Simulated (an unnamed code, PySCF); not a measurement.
Molecule: sum formula BeHCl, net charge 0, singlet state. 
Geometry from a B3LYP-D3(BJ)/def2-TZVP (unnamed code) optimisation:
```
Be
H 1 1.3227
Cl 1 1.8058 2 180.00
```
Unstable Hartree-Fock reference: Be atom.

Quantity: enthalpy of formation at 298 K (from the atomisation energy, B3LYP-D3(BJ)/def2-TZVP harmonic zero-point and thermal terms from PySCF, and the atoms' enthalpies of formation in the G2/97 table; no spin-orbit terms, and no core term in the frozen-core levels), in eV. Correlated levels leave the core frozen unless marked. Open shells are spin-unrestricted. Spin-orbit coupling is left out. Non-relativistic. FCI takes restricted orbitals. The coupled-cluster limit lacks core correlation, which all-electron functionals hold. CBS marks a two-point X^-3 extrapolation of the correlation energy; Hartree-Fock from the larger set.

```json
[
 {"level": "HF/STO-3G", "program": "unnamed code", "enthalpy of formation at 298 K (eV)": "-1.37"}
]
```

Problem. Estimate the value at CCSD(T)/CBS(def2-TZVPPD,def2-QZVPPD) as computed with the unnamed code.

Solution. -1.11 eV, so HF/STO-3G differs from it by -0.26 eV.
